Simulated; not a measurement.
```yaml
crystal:
  periodic: [false, false, false]
  atoms:
    - {symbol: S, position_ang: [-0.464369, -2.239972, 0.251558]}
    - {symbol: C, position_ang: [-0.393356, -0.677775, -0.056623]}
    - {symbol: C, position_ang: [0.399790, 0.538248, 0.063434]}
    - {symbol: S, position_ang: [-1.237041, 0.644796, -0.758410]}
    - {symbol: H, position_ang: [1.263897, 0.657516, -0.583442]}
    - {symbol: H, position_ang: [0.473279, 1.013188, 1.037282]}
basis:
  gaussian: {orbitals: cc-pVTZ-PP}
hamiltonian: {xc: {name: B2GP-PLYP}}
output: {forces: true}
```

```sh
$ dft run in.yaml --threads 2 --pin off --events-out ev --progress --plain --max-ram 4352MiB
```

Shortened log:

```
Functional definition: B2GP-PLYP
Error: <dir> the basis set cc-pVTZ-PP has no functions for S
```

Q: What is wrong with this run?

A: The basis set is misnamed or doesn't suit the job. The program refused the input.
